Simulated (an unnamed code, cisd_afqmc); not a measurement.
System: C2H, charge 0, doublet. C2H (SMILES [C]#C, doublet).
B3LYP-D3(BJ)/def2-TZVP minimum from the unnamed code:
```xyz
3

C      0.0000     0.0000    -0.4720
C      0.0000     0.0000     0.7280
H      0.0000     0.0000    -1.5362
```
Charge 0, spin multiplicity 2.

Atomisation energy term by term, kcal/mol (programs: unnamed code, cisd_afqmc). UHF or UKS for unpaired electrons; spin-orbit terms are left out. Correlated methods leave the cores frozen. Rows without X2C or -DK are non-relativistic. The Monte Carlo rows (phaseless AFQMC, CISD trial, step 0.005/hartree) carry one-sigma bars that omit the constraint's bias. Outlying blocks are dropped, and bars are widened where a walk drifts. Over all cases where full CI ran beside it in this data, AFQMC minus full CI had a median of +0.1 mEh and passed +0.4 mEh in a tenth of the cases. CBS(X,Y): correlation extrapolated as X^-3, Hartree-Fock from the larger set (Q,5: extrapolated as (X+1)exp(-9√X)). A bracket is a step between two methods taken in the basis named. '+ core + X2C': CCSD(T) terms for core correlation (cc-pwCVTZ) and scalar relativity (cc-pVTZ-DK). Where a partner has so few electrons that a lower coupled-cluster level is exact, that level stands in. The UHF reference of C2H ([C]#C, doublet) is spin-contaminated (<S^2> up to 0.36 over the pure value in the sets run).

```tsv
term	basis	kcal/mol
Hartree-Fock	CBS(cc-pVQZ,cc-pV5Z)	185.78
CCSD correlation	CBS(cc-pVQZ,cc-pV5Z)	69.98
(T)	CBS(cc-pVQZ,cc-pV5Z)	7.28
CCSDT(Q) - CCSD(T)	cc-pVTZ	0.97
CCSDTQ - CCSDT(Q)	cc-pVDZ	-0.04
core correlation	cc-pwCVTZ	2.00
scalar relativity	X2C, cc-pVTZ-DK	-0.27
minus zero-point energy	B3LYP-D3(BJ)/def2-TZVP, harmonic	-8.83
sum: D0		256.9
```

The step beyond CCSD(T) by other levels: CCSDTQ in cc-pVDZ 1.12; AFQMC/CISD in cc-pVDZ 0.02 ± 0.28; CCSDT(Q) in cc-pVDZ 1.16; AFQMC/CISD in cc-pVTZ 0.28 ± 0.26 kcal/mol.
